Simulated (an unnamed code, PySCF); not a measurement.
Noncovalent pair: HF (SMILES F) (first 2 atoms) with HF (SMILES F); geometry from B3LYP-D3(BJ)/def2-TZVP.
(charge 0, multiplicity 1):
```tsv
atom	x (Å)	y (Å)	z (Å)
F	-0.0019	-0.0457	0.2412
H	-0.5306	-0.7020	-0.1468
F	-0.1421	-0.3361	2.9375
H	0.0030	-0.1143	2.0442
```

Quantity: the interaction energy.

Interaction energies are E(AB) − E(A) − E(B) at the monomers' geometry in the complex; basis-set methods are counterpoise corrected.

Cores are frozen in the correlated methods. CBS(a, b) extrapolates the correlation energy as X⁻³ and adds the Hartree–Fock energy of set b.

Codes used: the unnamed code with Gaussian orbitals; PySCF for the dispersion terms.

Costs are ratios of core time to PBE/def2-TZVPPD (roughly 1.0 s), for whole runs (searches for the state included, and forces where a run took them) on one shared machine, so rough; each difference counts from -19.7 kJ/mol (CCSD(T)/CBS(aug-cc-pVTZ, aug-cc-pVQZ), a level with limits of its own).

A star marks coupled-cluster runs past 200 virtual orbitals, where the program's memory plan changes under this machine's limit, so their costs aren't comparable with smaller runs.

```csv
level,basis functions,cost,difference (kJ/mol)
revPBE-D3(BJ)/def2-TZVPPD,114,×0.9,4.1
PBE/def2-TZVPPD,114,×1,0.2
PBE-D3(BJ)/def2-TZVPPD,114,×1,-0.8
PBE0-D3(BJ)/def2-TZVPPD,114,×1,-0.9
BHLYP/def2-TZVPPD,114,×1,-1.4
B3LYP/def2-TZVPPD,114,×1,1.0
r2SCAN-D3(BJ)/def2-TZVPPD,114,×2,-1.8
B97M-V/def2-TZVPPD,114,×2,-1.0
CCSD(T)/aug-cc-pVDZ,64,×2,2.9
wB97X-V/def2-TZVPPD,114,×3,0.0
CCSD(T)/aug-cc-pVTZ,138,×20,1.4
CCSD(T)/aug-cc-pVQZ,252,×100*,0.5
```

With a budget of 10 times the cost of PBE/def2-TZVPPD, the closest level: wB97X-V/def2-TZVPPD, at 0.0 kJ/mol; next is PBE/def2-TZVPPD at 0.2 kJ/mol.
